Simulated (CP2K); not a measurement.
# One shape, several levels: C4H10O (SMILES CCCOC)

Wanted: a comparison of 3 runs (B3LYP/def2-SVP, PBE0/def2-SVP, r2SCAN/def2-SVP) of C4H10O. 

The results are computed with CP2K 2026.2.

### Step 1. The structure to begin with

The species is C4H10O (15 atoms), meant as a singlet with charge 0. As SMILES, `CCCOC`. The coordinates come from a PBE0-D4/def2-TZVP relaxation. This is one conformer, not always the lowest.

Bond lengths: C1–C2 1.519 Å, C2–C3 1.511 Å, C3–O4 1.405 Å, O4–C5 1.398 Å, C1–H6 1.094 Å, C1–H7 1.092 Å, C1–H8 1.091 Å, C2–H9 1.095 Å, C2–H10 1.095 Å, C3–H11 1.101 Å, C3–H12 1.103 Å, C5–H13 1.090 Å, C5–H14 1.100 Å, C5–H15 1.100 Å. Some angles: C1–C2–C3 113.1°, C2–C3–O4 109.3°, C3–O4–C5 112.5°, C1–C2–H9 110.3°, C1–C2–H10 110.2°, C3–C2–H9 107.9°, C3–C2–H10 108.5°, C2–C1–H6 111.0°, C2–C1–H7 111.3°, C2–C1–H8 110.8°.

### Step 2. A single-point energy at B3LYP/def2-SVP (run 1)

Contents of calc.inp:

```
&global
    project_name calc
    run_type ENERGY
    print_level MEDIUM
&end global

&force_eval
    method Quickstep
    &dft
        basis_set_file_name ./def2_svp.basis
        potential_file_name POTENTIAL
        &qs
            method GAPW
            eps_default 1.0E-10
        &end qs
        &mgrid
            cutoff 280
            rel_cutoff 50
            ngrids 4
        &end mgrid
        ! no periodic images
        &poisson
            periodic NONE
            poisson_solver MULTIPOLE
        &end poisson
        ! SCF settings
        &scf
            scf_guess ATOMIC
            eps_scf 1.0E-07
            max_scf 100
            added_mos 3
            &diagonalization
                algorithm STANDARD
            &end diagonalization
            &mixing
                method DIRECT_P_MIXING
                alpha 0.4
            &end mixing
        &end scf
        ! functional
        &xc
            &xc_functional
                &hyb_gga_xc_b3lyp
                &end hyb_gga_xc_b3lyp
            &end xc_functional
            ! exact exchange
            &hf
                fraction 0.2
                &screening
                    eps_schwarz 1.0E-10
                &end screening
                &memory
                    max_memory 1050
                &end memory
            &end hf
        &end xc
        ! extra output
        &print
            &moments
                periodic F
                reference COM
                max_moment 1
            &end moments
            &mo ON
                energies T
                occupation_numbers T
                ndigits 6
                &each
                    qs_scf 0
                &end each
                add_last NUMERIC
            &end mo
            &lowdin ON
            &end lowdin
            &hirshfeld OFF
            &end hirshfeld
        &end print
    &end dft
    ! structure
    &subsys
        ! vacuum box
        &cell
            abc 11.3 11.5 10.8
            periodic NONE
        &end cell
        &coord
            SCALED T
            C    0.37669912   0.42132609   0.41034722
            C    0.48427434   0.37236957   0.47661574
            C    0.57661947   0.46350000   0.50525463
            O    0.52851327   0.54625652   0.58665278
            C    0.60840708   0.63517826   0.61501389
            H    0.40169912   0.46067391   0.32191204
            H    0.31161947   0.35343043   0.39129167
            H    0.33404425   0.48830000   0.46627315
            H    0.52615929   0.30479565   0.42020833
            H    0.45756637   0.33093478   0.56349537
            H    0.65530973   0.42304783   0.54730093
            H    0.60579646   0.50650000   0.41920833
            H    0.56429204   0.69520435   0.67808796
            H    0.68838053   0.60116087   0.66032870
            H    0.63571681   0.68300435   0.53161574
        &end coord
        &kind C
            basis_set def2-SVP
            potential ALL
            lebedev_grid 194
            radial_grid 100
        &end kind
        &kind O
            basis_set def2-SVP
            potential ALL
            lebedev_grid 194
            radial_grid 100
        &end kind
        &kind H
            basis_set def2-SVP
            potential ALL
            lebedev_grid 194
            radial_grid 100
        &end kind
    &end subsys
&end force_eval
```

Launch:

```
$ OMP_NUM_THREADS=1 cp2k.psmp -i calc.inp > calc.out 2>&1
```

Output:

```text
CP2K| version string:                                       CP2K version 2026.2
[...]
 GLOBAL| Method name                                                        CP2K
[...]
 GLOBAL| Run type                                                         ENERGY
[...]
 DFT| Spin restricted Kohn-Sham (RKS) calculation                            RKS
 DFT| Multiplicity                                                             1
[...]
 DFT| Charge                                                                   0
[...]
 FUNCTIONAL| HYB_GGA_XC_B3LYP:
[...]
 QS| Method:                                                                GAPW
[...]
 QS| Density cutoff [a.u.]:                                                140.0
[...]
 QS| Relative density cutoff [a.u.]:                                        25.0
[...]
                             - Atoms:                                         15
[...]
                             - Spherical basis functions:                    120
[...]
 Number of electrons:                                                         42
[...]
     1 P_Mix/Diag. 0.40E+00    6.0     0.56779700      -234.4110346402 -2.34E+02
[...]
    14 DIIS/Diag.  0.67E-07    2.0     0.00000004      -233.4854035989 -1.51E-12
  *** SCF run converged in    14 steps ***
[...]
  Overlap energy of the core charge distribution:               0.00000772085586
  Self energy of the core charge distribution:               -203.46584629276731
  Core Hamiltonian energy:                                    -30.23915421731228
  Hartree energy:                                              73.73432524141361
  Exchange-correlation energy:                                -12.54023708686863
  Hartree-Fock Exchange energy:                                -6.50175339217608
[...]
  Dipole moment [Debye]
    X=  0.1041690E+01 Y=  0.8346960E-01 Z= -0.3415687E+00  Total=      1.0994333
 ENERGY| Total FORCE_EVAL ( QS ) energy [hartree]           -233.485403598882982
[...]
```

Wall time 34 s (1 thread of Arm Neoverse V2, shared host); peak memory 0.86 GiB.

### Step 3. The energy at PBE0/def2-SVP (run 2)

Contents of qs.inp:

```
&GLOBAL
  PROJECT qs
  RUN_TYPE ENERGY
  PRINT_LEVEL MEDIUM
&END

&FORCE_EVAL
  METHOD QUICKSTEP
  &DFT
    BASIS_SET_FILE_NAME ./def2_svp.basis
    POTENTIAL_FILE_NAME POTENTIAL
    &QS
      METHOD GAPW
      EPS_DEFAULT 1.0E-10
    &END
    &MGRID
      CUTOFF 280
      REL_CUTOFF 50
      NGRIDS 4
    &END
    &POISSON
      PERIODIC NONE
      POISSON_SOLVER MULTIPOLE
    &END
    &SCF
      SCF_GUESS ATOMIC
      EPS_SCF 1.0E-07
      MAX_SCF 80
      ADDED_MOS 3
      &DIAGONALIZATION
        ALGORITHM STANDARD
      &END
      &MIXING
        METHOD DIRECT_P_MIXING
        ALPHA 0.4
      &END
    &END
    &XC
      &XC_FUNCTIONAL
        &HYB_GGA_XC_PBEH
        &END
      &END
      &HF
        FRACTION 0.25
        &SCREENING
          EPS_SCHWARZ 1.0E-10
        &END
        &MEMORY
          MAX_MEMORY 1050
        &END
      &END
    &END
    &PRINT
      &MOMENTS
        PERIODIC F
        REFERENCE COM
        MAX_MOMENT 1
      &END
      &MO ON
        ENERGIES T
        OCCUPATION_NUMBERS T
        NDIGITS 6
        &EACH
          QS_SCF 0
        &END
        ADD_LAST NUMERIC
      &END
      &LOWDIN ON
      &END
      &HIRSHFELD OFF
      &END
      &MO_MOLDEN ON
        NDIGITS 8
      &END
    &END
  &END
  &SUBSYS
    &CELL
      ABC 11.3 11.5 10.8
      PERIODIC NONE
    &END
    &COORD
      C     -1.590400    -0.737100    -1.038200
      C     -0.374800    -1.300100    -0.322500
      C      0.668700    -0.252100    -0.013200
      O      0.125100     0.699600     0.865900
      C      1.027900     1.722200     1.172200
      H     -1.307900    -0.284600    -1.993300
      H     -2.325800    -1.517900    -1.244000
      H     -2.072400     0.033100    -0.434200
      H      0.098500    -2.077200    -0.931700
      H     -0.676600    -1.776600     0.615800
      H      1.557900    -0.717300     0.440900
      H      0.998400     0.242400    -0.942500
      H      0.529400     2.412500     1.853400
      H      1.931600     1.331000     1.661600
      H      1.336500     2.272200     0.271500
    &END
    &TOPOLOGY
      &CENTER_COORDINATES
      &END
    &END
    &KIND C
      BASIS_SET def2-SVP
      POTENTIAL ALL
      LEBEDEV_GRID 194
      RADIAL_GRID 100
    &END
    &KIND O
      BASIS_SET def2-SVP
      POTENTIAL ALL
      LEBEDEV_GRID 194
      RADIAL_GRID 100
    &END
    &KIND H
      BASIS_SET def2-SVP
      POTENTIAL ALL
      LEBEDEV_GRID 194
      RADIAL_GRID 100
    &END
  &END
&END
```

Launch:

```
$ OMP_NUM_THREADS=1 cp2k.psmp qs.inp > qs.out
```

Output:

```text
CP2K| version string:                                       CP2K version 2026.2
[...]
 GLOBAL| Method name                                                        CP2K
[...]
 GLOBAL| Run type                                                         ENERGY
[...]
 DFT| Spin restricted Kohn-Sham (RKS) calculation                            RKS
 DFT| Multiplicity                                                             1
[...]
 DFT| Charge                                                                   0
[...]
 FUNCTIONAL| HYB_GGA_XC_PBEH:
[...]
 QS| Method:                                                                GAPW
[...]
 QS| Density cutoff [a.u.]:                                                140.0
[...]
 QS| Relative density cutoff [a.u.]:                                        25.0
[...]
                             - Atoms:                                         15
[...]
                             - Spherical basis functions:                    120
[...]
 Number of electrons:                                                         42
[...]
     1 P_Mix/Diag. 0.40E+00    5.8     0.51048568      -234.2203956340 -2.34E+02
[...]
    14 DIIS/Diag.  0.82E-07    1.9     0.00000003      -233.2054314247 -1.82E-12
  *** SCF run converged in    14 steps ***
[...]
  Overlap energy of the core charge distribution:               0.00000772085687
  Self energy of the core charge distribution:               -203.46584629276731
  Core Hamiltonian energy:                                    -30.37920891375418
  Hartree energy:                                              73.88016614531689
  Exchange-correlation energy:                                -11.76552626947257
  Hartree-Fock Exchange energy:                                -8.12389457401044
[...]
  Dipole moment [Debye]
    X=  0.1078384E+01 Y=  0.8222562E-01 Z= -0.3638290E+00  Total=      1.1410713
 ENERGY| Total FORCE_EVAL ( QS ) energy [hartree]           -233.205431424673463
[...]
```

Run time: 32 s. Hardware: 1 thread of Arm Neoverse V2, shared host; peak memory 0.87 GiB.

### Step 4. The energy at r2SCAN/def2-SVP (run 3)

Contents of calc.inp:

```
&GLOBAL
   PROJECT_NAME calc
   RUN_TYPE ENERGY
   PRINT_LEVEL MEDIUM
&END GLOBAL

&FORCE_EVAL
   METHOD QS
   &DFT
      BASIS_SET_FILE_NAME ./def2_svp.basis
      POTENTIAL_FILE_NAME POTENTIAL
      &QS
         METHOD GAPW
         EPS_DEFAULT 1.0E-10
      &END QS
      &MGRID
         CUTOFF 280
         REL_CUTOFF 50
         NGRIDS 4
      &END MGRID
      &POISSON
         PERIODIC NONE
         POISSON_SOLVER MULTIPOLE
      &END POISSON
      &SCF
         SCF_GUESS ATOMIC
         EPS_SCF 1.0E-06
         MAX_SCF 30
         &OT
            MINIMIZER DIIS
            PRECONDITIONER FULL_SINGLE_INVERSE
         &END OT
         &OUTER_SCF
            EPS_SCF 1.0E-06
            MAX_SCF 5
         &END OUTER_SCF
      &END SCF
      &XC
         &XC_FUNCTIONAL
            &MGGA_X_R2SCAN
            &END MGGA_X_R2SCAN
            &MGGA_C_R2SCAN
            &END MGGA_C_R2SCAN
         &END XC_FUNCTIONAL
      &END XC
      &PRINT
         &MOMENTS
            PERIODIC F
            REFERENCE COM
            MAX_MOMENT 1
         &END MOMENTS
         &MO_CUBES
            NLUMO 3
            NHOMO -1
            WRITE_CUBE F
         &END MO_CUBES
         &LOWDIN ON
         &END LOWDIN
         &HIRSHFELD OFF
         &END HIRSHFELD
         &MO_MOLDEN ON
            NDIGITS 8
            NLUMO 3
         &END MO_MOLDEN
      &END PRINT
   &END DFT
   &SUBSYS
      &CELL
         ABC 11.3 11.5 10.8
         PERIODIC NONE
      &END CELL
      &COORD
         UNIT bohr
         C     -3.0054204    -1.3929171    -1.9619137
         C     -0.7082694    -2.4568329    -0.6094367
         C      1.2636599    -0.4764000    -0.0249444
         O      0.2364047     1.3220524     1.6363139
         C      1.9424495     3.2544863     2.2151370
         H     -2.4715728    -0.5378161    -3.7667911
         H     -4.3951250    -2.8684153    -2.3508193
         H     -3.9162684     0.0625499    -0.8205191
         H      0.1861380    -3.9253391    -1.7606578
         H     -1.2785887    -3.3572874     1.1636933
         H      2.9440043    -1.3555005     0.8331802
         H      1.8867026     0.4580696    -1.7810669
         H      1.0004210     4.5589643     3.5024184
         H      3.6501950     2.5152255     3.1399689
         H      2.5256190     4.2938357     0.5130606
      &END COORD
      &TOPOLOGY
         &CENTER_COORDINATES
         &END CENTER_COORDINATES
      &END TOPOLOGY
      &KIND C
         BASIS_SET def2-SVP
         POTENTIAL ALL
         LEBEDEV_GRID 194
         RADIAL_GRID 100
      &END KIND
      &KIND O
         BASIS_SET def2-SVP
         POTENTIAL ALL
         LEBEDEV_GRID 194
         RADIAL_GRID 100
      &END KIND
      &KIND H
         BASIS_SET def2-SVP
         POTENTIAL ALL
         LEBEDEV_GRID 194
         RADIAL_GRID 100
      &END KIND
   &END SUBSYS
&END FORCE_EVAL
```

Launch:

```
$ OMP_NUM_THREADS=1 cp2k.psmp -i calc.inp > calc.out 2>&1
```

Output:

```text
CP2K| version string:                                       CP2K version 2026.2
[...]
 GLOBAL| Method name                                                        CP2K
[...]
 GLOBAL| Run type                                                         ENERGY
[...]
 DFT| Spin restricted Kohn-Sham (RKS) calculation                            RKS
 DFT| Multiplicity                                                             1
[...]
 DFT| Charge                                                                   0
[...]
 FUNCTIONAL| MGGA_X_R2SCAN:
[...]
 FUNCTIONAL| MGGA_C_R2SCAN:
[...]
 QS| Method:                                                                GAPW
[...]
 QS| Density cutoff [a.u.]:                                                140.0
[...]
 QS| Relative density cutoff [a.u.]:                                        25.0
[...]
                             - Atoms:                                         15
[...]
                             - Spherical basis functions:                    120
[...]
 Number of electrons:                                                         42
[...]
     1 OT DIIS     0.80E-01    1.8     0.41169495      -221.8895813309 -2.22E+02
[...]
    22 OT DIIS     0.80E-01    2.0     0.00000076      -233.3348133811 -2.74E-11
  *** SCF run converged in    22 steps ***
[...]
  Overlap energy of the core charge distribution:               0.00000772085894
  Self energy of the core charge distribution:               -203.46584629276731
  Core Hamiltonian energy:                                    -30.36377336227703
  Hartree energy:                                              73.87454747397311
  Exchange-correlation energy:                                -15.15776261063802
[...]
  Dipole moment [Debye]
    X=  0.1018734E+01 Y=  0.7409208E-01 Z= -0.3478423E+00  Total=      1.0790290
[...]
 HOMO - LUMO gap [eV] :    7.608748
 ENERGY| Total FORCE_EVAL ( QS ) energy [hartree]           -233.334813381056705
[...]
```

It took 2.7 min on 1 thread of Arm Neoverse V2, shared host; peak memory 0.83 GiB.

### Step 5. All runs side by side

```
run            level  iteration cap        properties  energy (Eh)  dipole moment (D)  HOMO energy (eV)  LUMO energy (eV)  wall time
  1   B3LYP/def2-SVP            100          (lowdin)  -233.485404               1.10             -6.95              1.55       34 s
  2    PBE0/def2-SVP             80  (lowdin, molden)  -233.205431               1.14             -7.22              1.90       32 s
  3  r2SCAN/def2-SVP             30  (lowdin, molden)  -233.334813               1.08             -5.93              1.68    2.7 min
```

### Step 6. Results

```
            quantity          value
 run 3: total energy  -233.33481 Eh
run 3: dipole moment         1.08 D
  run 3: HOMO energy       -5.93 eV
  run 3: LUMO energy        1.68 eV
run 3: HOMO–LUMO gap        7.61 eV
```

**Reading.** The dipole moment (its size) runs from 1.08 D (r2SCAN/def2-SVP) to 1.14 D (PBE0/def2-SVP). The HOMO–LUMO gap runs from 7.61 eV (r2SCAN/def2-SVP) to 9.12 eV (PBE0/def2-SVP). Totals of different functionals can't be ranked against each other. All runs together took 3.8 min, the longest 2.7 min.
